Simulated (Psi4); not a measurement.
# doublet C2H2O−: levels of theory compared

Wanted: a comparison of 5 runs (UHF/STO-3G, UHF/3-21G, UB3LYP/6-31G*, UHSE06/aug-cc-pVDZ) of doublet C2H2O−. 

The results are computed with Psi4 1.11.

6 further runs of the same task are left out: 5 that didn't finish, 1 set aside as unsound or not needed.

**1. Starting point**

The species is C2H2O− (5 atoms), meant as a doublet with charge -1. As SMILES of the parent species, `C=C=O`. The coordinates come from a PBE0-D4/def2-TZVP relaxation. That shape belongs to the parent species and isn't relaxed for this state.

Bond lengths: C1–C2 1.307 Å, C2–O3 1.156 Å, C1–H4 1.080 Å, C1–H5 1.080 Å. Angles: C1–C2–O3 180.0°, C2–C1–H4 119.5°, C2–C1–H5 119.5°, H4–C1–H5 121.1°.

**2. Energy and forces at UHF/STO-3G (run 1)**

Contents of c2h2o.xyz:

```xyz
5
C2H2O
C     -0.361800     0.279000    -0.270700
C      0.535300    -0.429800     0.362500
O      1.329000    -1.057000     0.922700
H     -1.204100    -0.217300    -0.729100
H     -0.248500     1.351400    -0.326800
```

Contents of c2h2o.py:

```python
import psi4

psi4.set_memory(1600000000)
psi4.set_num_threads(1)
psi4.set_output_file('output.dat', False)

with open('c2h2o.xyz') as f:
    atoms = ''.join(f.readlines()[2:])
geom = psi4.geometry('-1 2\n' + atoms + 'symmetry c1')

psi4.set_options({
    'reference': 'uhf',
    'puream': True,
    'e_convergence': 1e-09,
    'd_convergence': 1e-08,
    'scf_type': 'pk',
    'maxiter': 100,
})

E, wfn = psi4.gradient('hf/STO-3G', molecule=geom, return_wfn=True)
psi4.oeprop(wfn, 'QUADRUPOLE', 'LOWDIN_CHARGES', 'DIPOLE')
print('gradient / Eh bohr^-1')
print(E.np.round(6))
print(f'energy = {wfn.energy():.10f} Eh')
```

On the command line:

```bash
$ python c2h2o.py
```

output.dat:

```text
[...]
  Running in c1 symmetry.
[...]
  Nuclear repulsion =   58.789494011643441
[...]
  Multiplicity = 2
[...]
  Nalpha       = 12
  Nbeta        = 11
[...]
    Number of basis functions: 17
[...]
   @UHF iter   1:  -149.43575313992062   -1.44417e+00   1.57696e-02 ADIIS/DIIS
[...]
   @UHF iter  16:  -149.49735392784351   -2.84217e-14   5.58836e-09 DIIS
[...]
   @S^2 Observed:                7.642066883E-01
[...]
  @UHF Final Energy:  -149.49735392784351
   => Energetics <=
    Nuclear Repulsion Energy =             58.7894940116434412
    One-Electron Energy =                -329.4895200313088708
    Two-Electron Energy =                 121.2026720918218956
    Total Energy =                       -149.4973539278435055
  UHF NO Occupations:
  HONO-2 :   10  A 1.9983506
  HONO-1 :   11  A 1.9955429
[...]
  -Total Gradient:
     Atom            X                  Y                   Z
    ------   -----------------  -----------------  -----------------
       1       -0.004744560253     0.003701611402    -0.003344906382
       2        0.129999836041    -0.102743219585     0.091759210844
       3       -0.152694958964     0.120673745596    -0.107775988246
       4        0.010233692130    -0.016550857250     0.008214602669
       5        0.017205991046    -0.005081280163     0.011147081115
[...]
 Multipole Moments:
 ------------------------------------------------------------------------------------
     Multipole            Electronic (a.u.)      Nuclear  (a.u.)        Total (a.u.)
 ------------------------------------------------------------------------------------
 L = 1.  Multiply by 2.5417464519 to convert [e a0] to [Debye]
 Dipole X            :          2.5632023           -2.3341817            0.2290206
 Dipole Y            :         -2.0254378            1.8444125           -0.1810253
 Dipole Z            :          1.8091628           -1.6474784            0.1616844
 Magnitude           :                                                    0.3337101
 L = 2.  Multiply by 1.3450342976 to convert [e a0^2] to [Debye ang]
 Quadrupole XX       :        -63.7536829           48.0934343          -15.6602486
 Quadrupole XY       :         36.4403816          -34.0367263            2.4036553
[...]
```

Standard output:

```text
gradient / Eh bohr^-1
[[-0.004745  0.003702 -0.003345]
 [ 0.13     -0.102743  0.091759]
 [-0.152695  0.120674 -0.107776]
 [ 0.010234 -0.016551  0.008215]
 [ 0.017206 -0.005081  0.011147]]
energy = -149.4973539278 Eh
```

It took 3.3 s on 1 thread of Intel Xeon Platinum 8259CL at 2.50GHz (Skylake/Cascade Lake), shared host; peak memory 0.18 GiB.

**3. A single-point energy at UHF/3-21G (run 2)**

Contents of job.py:

```python
import psi4

psi4.set_memory(1600000000)
psi4.set_num_threads(1)
psi4.core.set_output_file('output.dat', False)

geom = psi4.geometry("""
-1 2
C     -0.361800     0.279000    -0.270700
C      0.535300    -0.429800     0.362500
O      1.329000    -1.057000     0.922700
H     -1.204100    -0.217300    -0.729100
H     -0.248500     1.351400    -0.326800
symmetry c1
""")

psi4.set_options({
    'basis': '3-21G',
    'reference': 'uhf',
    'puream': True,
    'e_convergence': 1e-09,
    'd_convergence': 1e-08,
    'scf_type': 'pk',
    'maxiter': 100,
})

E = psi4.energy("hf")
print(f'hf energy: {E:.10f} Eh')
```

On the command line:

```bash
$ python job.py
```

output.dat:

```text
[...]
  Running in c1 symmetry.
[...]
  Nuclear repulsion =   58.789494011643441
[...]
  Multiplicity = 2
[...]
  Nalpha       = 12
  Nbeta        = 11
[...]
    Number of basis functions: 31
[...]
   @UHF iter   1:  -150.69569225291107   -5.46033e-01   1.32970e-02 ADIIS/DIIS
[...]
   @UHF iter  16:  -150.77975904384519   -5.40012e-13   3.37724e-09 DIIS
[...]
   @S^2 Observed:                7.703411667E-01
[...]
    Orbital Energies [Eh]
    ---------------------
    Alpha Occupied:
       1A    -20.169207     2A    -10.933754     3A    -10.878202
       4A     -1.160347     5A     -0.741638     6A     -0.448637
       7A     -0.403857     8A     -0.364016     9A     -0.316095
      10A     -0.302808    11A     -0.053056    12A      0.052828
    Alpha Virtual:
      13A      0.526410    14A      0.544723    15A      0.625224
      16A      0.706672    17A      0.848877    18A      1.192580
      19A      1.230925    20A      1.273843    21A      1.340968
      22A      1.366388    23A      1.503177    24A      1.614872
      25A      1.663870    26A      1.878885    27A      2.147746
[...]
  @UHF Final Energy:  -150.77975904384519
   => Energetics <=
    Nuclear Repulsion Energy =             58.7894940116434412
    One-Electron Energy =                -327.9801684938167341
    Two-Electron Energy =                 118.4109154383280753
    Total Energy =                       -150.7797590438452175
  UHF NO Occupations:
  HONO-2 :   10  A 1.9978818
  HONO-1 :   11  A 1.9958477
[...]
 Multipole Moments:
 ------------------------------------------------------------------------------------
     Multipole            Electronic (a.u.)      Nuclear  (a.u.)        Total (a.u.)
 ------------------------------------------------------------------------------------
 L = 1.  Multiply by 2.5417464519 to convert [e a0] to [Debye]
 Dipole X            :          2.4221833           -2.3341817            0.0880015
 Dipole Y            :         -1.9140142            1.8444125           -0.0696017
 Dipole Z            :          1.7096393           -1.6474784            0.0621609
 Magnitude           :                                                    0.1282679
[...]
```

Standard output:

```text
hf energy: -150.7797590438 Eh
```

Run time: 2.4 s. Hardware: 1 thread of Intel Xeon Platinum 8259CL at 2.50GHz (Skylake/Cascade Lake), shared host; peak memory 0.18 GiB.

Runs 3 to 4 aren't shown in full; the table further down has their settings and results.

**4. Energy and gradient at UHSE06/aug-cc-pVDZ (run 5)**

c2h2o.xyz is that of step 2.

Contents of calc.py:

```python
import psi4

psi4.set_memory(1600000000)
psi4.set_num_threads(1)
psi4.core.set_output_file('c2h2o.out', False)

with open('c2h2o.xyz') as f:
    atoms = ''.join(f.readlines()[2:])
m = psi4.geometry('-1 2\n' + atoms + 'symmetry c1')

options = {'basis': 'aug-cc-pVDZ', 'reference': 'uks', 'puream': True, 'e_convergence': 1e-09, 'd_convergence': 1e-08, 'scf_type': 'pk', 'dft_radial_points': 99, 'dft_spherical_points': 590, 'maxiter': 100}
psi4.set_options(options)

energy_value, wavefunction = psi4.gradient('HSE06', return_wfn=True)
psi4.oeprop(wavefunction, 'MAYER_INDICES', 'WIBERG_LOWDIN_INDICES', 'MULLIKEN_CHARGES', title='HSE06')
print('gradient / Eh bohr^-1')
print(energy_value.np.round(6))
print(f'energy = {wavefunction.energy():.10f} Eh')
```

On the command line:

```bash
$ python calc.py
```

c2h2o.out:

```text
[...]
  Running in c1 symmetry.
[...]
  Nuclear repulsion =   58.789494011643441
[...]
  Multiplicity = 2
[...]
  Nalpha       = 12
  Nbeta        = 11
[...]
    Number of basis functions: 87
[...]
   @UKS iter   1:  -151.99767599160009   -1.03818e-01   9.75079e-03 ADIIS/DIIS
[...]
   @UKS iter  16:  -152.43941243167279   -1.98099e-11   2.68749e-09 DIIS
[...]
   @S^2 Observed:                7.500495203E-01
[...]
  @UKS Final Energy:  -152.43941243167279
   => Energetics <=
    Nuclear Repulsion Energy =             58.7894940116434412
    One-Electron Energy =                -325.4469953661454724
    Two-Electron Energy =                 129.7779543586835018
    DFT Exchange-Correlation Energy =     -15.5598654358542721
    Empirical Dispersion Energy =           0.0000000000000000
    VV10 Nonlocal Energy =                  0.0000000000000000
    Total Energy =                       -152.4394124316727925
[...]
 Multipole Moments:
 ------------------------------------------------------------------------------------
     Multipole            Electronic (a.u.)      Nuclear  (a.u.)        Total (a.u.)
 ------------------------------------------------------------------------------------
 L = 1.  Multiply by 2.5417464519 to convert [e a0] to [Debye]
 Dipole X            :          4.1675822           -2.3341817            1.8334005
 Dipole Y            :         -3.2928083            1.8444125           -1.4483958
 Dipole Z            :          2.9414282           -1.6474784            1.2939498
 Magnitude           :                                                    2.6708638
[...]
  -Total Gradient:
     Atom            X                  Y                   Z
    ------   -----------------  -----------------  -----------------
       1        0.001795024144    -0.001471741568     0.001271683336
       2        0.011207477395    -0.008848993925     0.007911401565
       3       -0.018492595424     0.014611437666    -0.013053001810
       4        0.005691015503     0.002688786512     0.003175412499
       5       -0.000210633071    -0.006971810036     0.000687648932
[...]
  Mulliken Charges: (a.u.)
   Center  Symbol    Alpha    Beta     Spin     Total
       1     C     2.91283  2.70506  0.20777  0.38211
       2     C     0.61519  2.86311 -2.24792  2.52170
       3     O     4.36037  4.17168  0.18868 -0.53205
       4     H     2.05606  0.63011  1.42595 -1.68618
       5     H     2.05556  0.63003  1.42552 -1.68559
   Total alpha = 12.00000, Total beta = 11.00000, Total charge = -1.00000
  Mayer Bond Indices:
  Total Bond Index:
[...]
```

The script printed:

```text
gradient / Eh bohr^-1
[[ 0.001795 -0.001472  0.001272]
 [ 0.011207 -0.008849  0.007911]
 [-0.018493  0.014611 -0.013053]
 [ 0.005691  0.002689  0.003175]
 [-0.000211 -0.006972  0.000688]]
energy = -152.4394124317 Eh
```

Run time: 1.9 min. Hardware: 1 thread of Intel Xeon Platinum 8259CL at 2.50GHz (Skylake/Cascade Lake), shared host; peak memory 1.1 GiB.

**5. The series**

```
run                                level      task         integration grid  energy (Eh)  HOMO energy (eV)  LUMO energy (eV)   ⟨S²⟩  wall time
  1                           UHF/STO-3G  gradient                        –  -149.497354              5.16             19.98  0.764      3.3 s
  2                            UHF/3-21G    energy                        –  -150.779759              1.44             13.38  0.770      2.4 s
  3  UB3LYP/6-31G* (spherical functions)  gradient  99 radial × 590 angular  -152.517965              5.05              8.31  0.754       20 s
  4  UB3LYP/6-31G* (Cartesian functions)  gradient  99 radial × 590 angular  -152.521010              5.05              8.30  0.754       24 s
  5                   UHSE06/aug-cc-pVDZ  gradient  99 radial × 590 angular  -152.439412              1.74              2.12  0.750    1.9 min
```

**6. Outcome**

| quantity | value |
| --- | --- |
| run 5: total energy | -152.43941 Eh |
| run 5: HOMO energy (highest over α and β) | 1.74 eV |
| run 5: LUMO energy (lowest over α and β) | 2.12 eV |
| run 5: ⟨S²⟩ | 0.750 |
| run 5: largest force on an atom | 1.385 eV/Å |

What this shows: Totals of different functionals can't be ranked against each other. In runs 1, 2, 3, 4, 5 the HOMO lies above zero, so the outermost electron may be held by the basis alone. In run 1 the basis is minimal, so the values are rough. All runs together took 2.8 min, the longest 1.9 min.
